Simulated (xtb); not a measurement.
# GFN2-xTB run of C3H2ClFO (SMILES FC1OC=C1Cl), part 2 of 2

xtb 6.7.1. The steps go on from the part before.

## 3. The triplet, same level

The input, mol.coord:

```
$coord
      2.445022146347      2.731164476138     -0.933468013781  f
      1.515125714941      0.742719058762      0.340755414793  c
      1.613826110430     -1.538218168184     -1.099423762046  o
     -0.998531284252     -1.724809725730     -0.899358457232  c
     -1.333938774112      0.418309774947      0.399053465737  c
     -3.722817157297      2.068343037925      1.717175232186  cl
      2.535086493447      0.577349125596      2.132896082343  h
     -2.053773249505     -3.274857579454     -1.657629961999  h
$end
```

Run with:

```
$ xtb mol.coord --uhf 2 --json --gfn 2 --grad | tee run.log
```

Log:

```text
* xtb version 6.7.1
   ID    Z sym.   atoms
    1    9 f      1
    2    6 c      2, 4, 5
    3    8 o      3
    4   17 cl     6
    5    1 h      7, 8

           -------------------------------------------------
          |                Calculation Setup                |
           -------------------------------------------------

          program call               : xtb mol.coord --uhf 2 --json --gfn 2 --grad
          coordinate file            : mol.coord
          omp threads                :                     1

           -------------------------------------------------
          |                 G F N 2 - x T B                 |
           -------------------------------------------------

      * Hamiltonian:
        H0-scaling (s, p, d)           1.850000    2.230000    2.230000
        zeta-weighting                 0.500000
      * Dispersion:
        s8                             2.700000
        a1                             0.520000
        a2                             5.000000
        s9                             5.000000
      * Repulsion:
        kExp                           1.500000    1.000000
        rExp                           1.000000
      * Coulomb:
        alpha                          2.000000
        third order                    shell-resolved
        anisotropic                    true
        a3                             3.000000
        a5                             4.000000
        cn-shift                       1.200000
        cn-exp                         4.000000
        max-rad                        5.000000

          ...................................................
          :                      SETUP                      :
          :.................................................:
          :  # basis functions                  32          :
          :  # atomic orbitals                  31          :
          :  # shells                           15          :
          :  # electrons                        34          :
          :  max. iterations                   250          :
          :  Hamiltonian                  GFN2-xTB          :
          :  restarted?                      false          :
          :  GBSA solvation                  false          :
          :  PC potential                    false          :
          :  electronic temp.          300.0000000     K    :
          :  accuracy                    1.0000000          :
          :  -> integral cutoff          0.2500000E+02      :
          :  -> integral neglect         0.1000000E-07      :
          :  -> SCF convergence          0.1000000E-05 Eh   :
          :  -> wf. convergence          0.1000000E-03 e    :
          :  Broyden damping             0.4000000          :
          :  net charge                          0          :
          :  unpaired electrons                  2          :
          ...................................................

 iter      E             dE          RMSdq      gap      omega  full diag
   1    -20.6780517 -0.206781E+02  0.435E+00    2.30       0.0  T
   2    -20.6921483 -0.140965E-01  0.246E+00    1.92       1.0  T
   3    -20.6913481  0.800189E-03  0.102E+00    2.04       1.0  T
   4    -20.6939962 -0.264816E-02  0.262E-01    1.89       1.0  T
   5    -20.6942045 -0.208252E-03  0.109E-01    1.94       1.0  T
   6    -20.6942137 -0.923307E-05  0.549E-02    1.95       1.0  T
   7    -20.6942185 -0.478752E-05  0.332E-02    1.96       1.1  T
   8    -20.6942221 -0.357940E-05  0.163E-02    1.96       2.2  T
   9    -20.6942229 -0.804844E-06  0.488E-03    1.97       7.2  T
  10    -20.6942230 -0.729638E-07  0.157E-03    1.97      22.5  T
  11    -20.6942230 -0.333245E-08  0.832E-04    1.97      42.5  T
  12    -20.6942230 -0.106192E-08  0.526E-04    1.97      67.3  T

   *** convergence criteria satisfied after 12 iterations ***

         #    Occupation            Energy/Eh            Energy/eV
      -------------------------------------------------------------
         1        2.0000           -1.0937859             -29.7634
       ...           ...                  ...                  ...
        12        2.0000           -0.5218986             -14.2016
        13        2.0000           -0.5011151             -13.6360
        14        2.0000           -0.4965049             -13.5106
        15        2.0000           -0.4899187             -13.3314
        16        2.0000           -0.4526268             -12.3166
        17        1.0000           -0.4117275             -11.2037
        18        1.0000           -0.2444527              -6.6519 (HOMO)
        19                         -0.1720283              -4.6811 (LUMO)
        20                         -0.0588704              -1.6019
        21                         -0.0280335              -0.7628
        22                         -0.0277852              -0.7561
        23                         -0.0195892              -0.5331
       ...                                ...                  ...
        31                          0.7056967              19.2030
      -------------------------------------------------------------
                  HL-Gap            0.0724244 Eh            1.9708 eV
             Fermi-level           -0.3202088 Eh           -8.7133 eV

 transition dipole moment (au) for excitation:          17          18
     X       Y       Z
   0.5971  -1.1348  -0.7253  total (au/Debye):    1.473   3.745
 dE (eV)             :    4.552
 oscillator strength :  0.34229E+00

 SCC (total)                   0 d,  0 h,  0 min,  0.004 sec
 SCC setup                      ...        0 min,  0.000 sec (  1.160%)
 Dispersion                     ...        0 min,  0.000 sec (  0.581%)
 classical contributions        ...        0 min,  0.000 sec (  0.243%)
 integral evaluation            ...        0 min,  0.000 sec ( 12.297%)
 iterations                     ...        0 min,  0.002 sec ( 45.634%)
 molecular gradient             ...        0 min,  0.001 sec ( 21.704%)
 printout                       ...        0 min,  0.001 sec ( 18.190%)

         :::::::::::::::::::::::::::::::::::::::::::::::::::::
         ::                     SUMMARY                     ::
         :::::::::::::::::::::::::::::::::::::::::::::::::::::
         :: total energy             -20.563637450769 Eh    ::
         :: gradient norm              0.258821329240 Eh/a0 ::
         :: HOMO-LUMO gap              1.970768591388 eV    ::
         ::.................................................::
         :: SCC energy               -20.694220738866 Eh    ::
         :: -> isotropic ES            0.025097839962 Eh    ::
         :: -> anisotropic ES          0.000268216047 Eh    ::
         :: -> anisotropic XC         -0.005866079609 Eh    ::
         :: -> dispersion             -0.004951043561 Eh    ::
         :: repulsion energy           0.130583288096 Eh    ::
         :: add. restraining           0.000000000000 Eh    ::
         :: total charge               0.000000000000 e     ::
         :::::::::::::::::::::::::::::::::::::::::::::::::::::

           -------------------------------------------------
          |                Property Printout                |
           -------------------------------------------------

    * Orbital Energies and Occupations

         #    Occupation            Energy/Eh            Energy/eV
      -------------------------------------------------------------
         1        2.0000           -1.0937859             -29.7634
       ...           ...                  ...                  ...
         6        2.0000           -0.6149039             -16.7324
         7        2.0000           -0.6053669             -16.4729
         8        2.0000           -0.5943146             -16.1721
         9        2.0000           -0.5887539             -16.0208
        10        2.0000           -0.5360512             -14.5867
        11        2.0000           -0.5311362             -14.4530
        12        2.0000           -0.5218986             -14.2016
        13        2.0000           -0.5011151             -13.6360
        14        2.0000           -0.4965049             -13.5106
        15        2.0000           -0.4899187             -13.3314
        16        2.0000           -0.4526268             -12.3166
        17        1.0000           -0.4117275             -11.2037
        18        1.0000           -0.2444527              -6.6519 (HOMO)
        19                         -0.1720283              -4.6811 (LUMO)
        20                         -0.0588704              -1.6019
        21                         -0.0280335              -0.7628
        22                         -0.0277852              -0.7561
        23                         -0.0195892              -0.5331
        24                         -0.0151132              -0.4112
        25                          0.0333389               0.9072
        26                          0.0620122               1.6874
        27                          0.1220143               3.3202
        28                          0.1545126               4.2045
        29                          0.1829069               4.9772
       ...                                ...                  ...
        31                          0.7056967              19.2030
      -------------------------------------------------------------
                  HL-Gap            0.0724244 Eh            1.9708 eV
             Fermi-level           -0.3202088 Eh           -8.7133 eV

     #   Z          covCN         q      C6AA      α(0)
     1   9 f        0.784    -0.212    11.360     3.981
     2   6 c        4.073     0.280    16.302     5.735
     3   8 o        1.813    -0.224    17.699     5.681
     4   6 c        3.307     0.029    25.493     8.068
     5   6 c        2.962     0.011    27.772     8.644
     6  17 cl       0.902    -0.004    99.290    15.244
     7   1 h        0.924     0.053     2.279     2.361
     8   1 h        0.926     0.067     2.116     2.275

 Mol. C6AA /au·bohr⁶  :       1205.521597
 Mol. C8AA /au·bohr⁸  :      33886.006419
 Mol. α(0) /au        :         51.989475

Wiberg/Mayer (AO) data.
largest (>0.10) Wiberg bond orders for each atom

 ---------------------------------------------------------------------------
     #   Z sym  total        # sym  WBO       # sym  WBO       # sym  WBO
 ---------------------------------------------------------------------------
     1   9 f    1.071 --     2 c    0.950
     2   6 c    3.884 --     5 c    0.982     3 o    0.951     1 f    0.950
                             7 h    0.942
     3   8 o    2.285 --     4 c    1.160     2 c    0.951
     4   6 c    3.261 --     3 o    1.160     5 c    1.040     8 h    0.966
     5   6 c    3.382 --     6 cl   1.262     4 c    1.040     2 c    0.982
     6  17 cl   1.433 --     5 c    1.262
     7   1 h    0.997 --     2 c    0.942
     8   1 h    0.995 --     4 c    0.966
 ---------------------------------------------------------------------------

Topologies differ in total number of bonds
Writing topology from bond orders to xtbtopo.mol

molecular dipole:
                 x           y           z       tot (Debye)
 q only:       -0.489      -0.269       0.514
   full:       -0.563      -0.225       0.661       2.280
molecular quadrupole (traceless):
                xx          xy          yy          xz          yz          zz
 q only:       -0.022       0.087      -0.862       2.380       1.044       0.884
  q+dip:        0.540      -0.777      -1.874       3.421       1.546       1.334
   full:        0.437      -0.961      -1.653       2.949       1.423       1.216

           -------------------------------------------------
          | TOTAL ENERGY              -20.563637450769 Eh   |
          | GRADIENT NORM               0.258821329240 Eh/α |
          | HOMO-LUMO GAP               1.970768591388 eV   |
           -------------------------------------------------

------------------------------------------------------------------------
------------------------------------------------------------------------
 total:
 * wall-time:     0 d,  0 h,  0 min,  0.009 sec
 *  cpu-time:     0 d,  0 h,  0 min,  0.009 sec
 * ratio c/w:     0.999 speedup
 SCF:
 * wall-time:     0 d,  0 h,  0 min,  0.004 sec
 *  cpu-time:     0 d,  0 h,  0 min,  0.004 sec
 * ratio c/w:     1.000 speedup
```

Standard error:

```text
normal termination of xtb
```

Wall time 0.021 s (1 thread of AMD EPYC 9R45 (Zen 5), shared host).

## 4. Outcome

This closing draws on all 2 parts.

At GFN2-xTB:

| quantity | value |
| --- | --- |
| singlet: total energy | -20.72424 Eh |
| singlet: dipole moment | 2.07 D |
| singlet: HOMO energy | -11.31 eV |
| singlet: LUMO energy | -7.16 eV |
| singlet: HOMO–LUMO gap | 4.15 eV |
| singlet: dispersion energy | -12.82 kJ/mol |
| singlet: largest force on an atom | 0.008 eV/Å |
| singlet: mean polarisability (D4 model) | 51.8 bohr³ |
| triplet: total energy | -20.56364 Eh |
| triplet: dipole moment | 2.28 D |
| triplet: HOMO energy (partly filled) | -6.65 eV |
| triplet: LUMO energy | -4.68 eV |
| triplet: dispersion energy | -13.00 kJ/mol |
| triplet: largest force on an atom | 9.554 eV/Å |
| triplet: mean polarisability (D4 model) | 52.0 bohr³ |
| vertical energy of the triplet above the singlet | 4.370 eV |

In words: The method runs without spin polarisation, so open shells lack the exchange term that lowers high spin: such gaps come out too high and can have the wrong sign. At this shape the triplet lies 4.37 eV (422 kJ/mol) above the singlet. Mulliken charges (singlet) run from -0.27 on O3 to +0.28 on C2.
